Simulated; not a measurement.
Consider the isomerisation: `CN(C)CF` → `CCNCF`.

Computed with an electronic-structure code on PBE0-D4/def2-TZVP structures; ΔE is electronic, products minus reactants. CCSD(T)/CBS adds triple-zeta CCSD(T) − MP2 to the extrapolated MP2 energy (def2 sets, frozen cores). DFT in def2-TZVPP. HSE06 is defined as in plane-wave codes. One conformer a species, not always the lowest.

```tsv
level	ΔE (kJ/mol)	difference from CCSD(T)/CBS
revPBE-D4	-21.6	3.6
r2SCAN-D4	-23.6	1.6
PBE0-D4	-24.8	0.4
r2SCANh-D4	-24.2	1.0
HSE06-D4	-24.9	0.3
ωB97M-V	-24.5	0.7
B2PLYP	-23.8	1.4
PBE-QIDH	-25.1	0.1
BLYP	-23.2	2.0
r2SCAN	-23.8	1.4
r2SCANh	-24.3	0.9
r2SCAN0	-25.1	0.1
MP2/def2-SVP	-22.0	3.2
CCSD/def2-SVP	-21.5	3.7
HF/def2-QZVPP	-25.1	0.1
MP2/def2-QZVPP	-24.4	0.8
CCSD(T)/CBS	-25.2	0
```

What do rigid-rotor, harmonic-oscillator terms from PBE0-D4/def2-TZVP frequencies (298.15 K, 1 bar) make of the CCSD(T)/CBS value? (An estimate is asked.)

The program gave: ΔZPE = +2.6 kJ/mol, ΔH = -22.7 kJ/mol, ΔS = 6 J/(mol·K), ΔG = -24.4 kJ/mol.

Largest T1 diagnostic among the species: 0.011.

Leaving LDA and LC-ωPBE aside and taking each functional with its dispersion term where it has one, the values, not all of them listed here, spread over 4.1 kJ/mol, from PBE-QIDH to BLYP-D4. At CCSD(T), def2-SVP lies +4.4 kJ/mol from the extrapolated value and def2-TZVPP +1.7 kJ/mol.

CCSD(T)/CBS has its own doubt, a few kJ/mol and more with outer-core shells, so smaller differences from it don't rank the levels.

Wall times of runs on species here (13 atoms): BLYP-D4/def2-TZVPP single point (2 runs), 1.4 to 1.9 s each; PBE0-D4/def2-TZVPP single point (2 runs), 2.2 to 3.1 s each; wB97M-V/def2-TZVPP single point (2 runs), 9 to 13 s each; CCSD(T)/def2-TZVPP single point (2 runs), 3 to 4.2 min each. They ran on 4 threads of Arm Neoverse V1 or Arm Neoverse V2 (where recorded). Some hosts were shared, and the program was a development build.
